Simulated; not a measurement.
Task: vertical energies of changing the electron count of C4H3F, SMILES C#CC=CF, with the DFT code, driven from Python. Give the script and its output. Use (for the species named): CAM-B3LYP, def2-SVPD basis, multiplicity 1.

```tsv
atom	x (Å)	y (Å)	z (Å)
C	0.0260	1.5529	1.4317
C	-0.1144	0.8591	0.4748
C	-0.2502	-0.0013	-0.6576
C	0.2549	-1.2617	-0.5886
F	0.0794	-2.0959	-1.6674
H	0.0551	2.2676	2.2560
H	-0.6079	0.3900	-1.5617
H	0.6492	-1.7679	0.2570
```

Script `ip_c4h3f.py`:
```python
"""Vertical ionisation energy and electron affinity of C4H3F."""

import dft as az


def energy(molecule, charge=0, unpaired=0):
    calc = molecule.calculation().basis(gaussian="def2-SVPD").functional("cam_b3lyp")
    if charge:
        calc = calc.charge(charge)
    if unpaired:
        calc = calc.spin("collinear", total=unpaired)
    report = calc.run(threads=1).report
    if report["published_state_doubts"]:
        print("  doubts:", report["published_state_doubts"])
    return report["free_energy_ev"]

geometry_ang = [
    ("C", (0.026, 1.5529, 1.4317)),
    ("C", (-0.1144, 0.8591, 0.4748)),
    ("C", (-0.2502, -0.0013, -0.6576)),
    ("C", (0.2549, -1.2617, -0.5886)),
    ("F", (0.0794, -2.0959, -1.6674)),
    ("H", (0.0551, 2.2676, 2.256)),
    ("H", (-0.6079, 0.39, -1.5617)),
    ("H", (0.6492, -1.7679, 0.257)),
]
molecule = az.Crystal.molecule()
for symbol, xyz in geometry_ang:
    molecule = molecule.atom(symbol, xyz)

# total-energy differences at one geometry
parent = energy(molecule, 0, 0)
cation = energy(molecule, 1, 1)
print(f"E(N)   = {parent:.5f} eV")
print(f"E(N-1) = {cation:.5f} eV  (1 unpaired)")
print(f"vertical ionisation energy {cation - parent:.3f} eV")
anion = energy(molecule, -1, 1)
print(f"E(N+1) = {anion:.5f} eV  (1 unpaired)")
print(f"vertical electron affinity {parent - anion:.3f} eV" + ("" if anion < parent else " (unbound in this basis)"))
print(f"fundamental gap IP - EA = {cation + anion - 2 * parent:.3f} eV")
```

Output of `python ip_c4h3f.py`:
```text
E(N)   = -6902.83999 eV
E(N-1) = -6893.31673 eV  (1 unpaired)
vertical ionisation energy 9.523 eV
E(N+1) = -6902.07844 eV  (1 unpaired)
vertical electron affinity -0.762 eV (unbound in this basis)
fundamental gap IP - EA = 10.285 eV
```

At this unrelaxed geometry removing an electron costs 9.52 eV and an added one is unbound in this basis (by 0.76 eV).

Total energies depend on the basis set; only differences at equal settings carry meaning. The geometry is a force-field or estimated start, not a minimum of this method, and the basis set is short of its limit. All parts are taken at fixed geometry, without zero-point energy. At an unrelaxed start these energies can be a whole eV from those at the minimum, and a small affinity can change sign. A negative electron affinity means that the anion is unbound here; its size hangs on the basis and tends to about zero as the basis grows, and so does its part in any gap built on it. The whole script took 17 s on 1 thread of Arm Neoverse V2, on a shared host, peak memory 0.4 GiB.
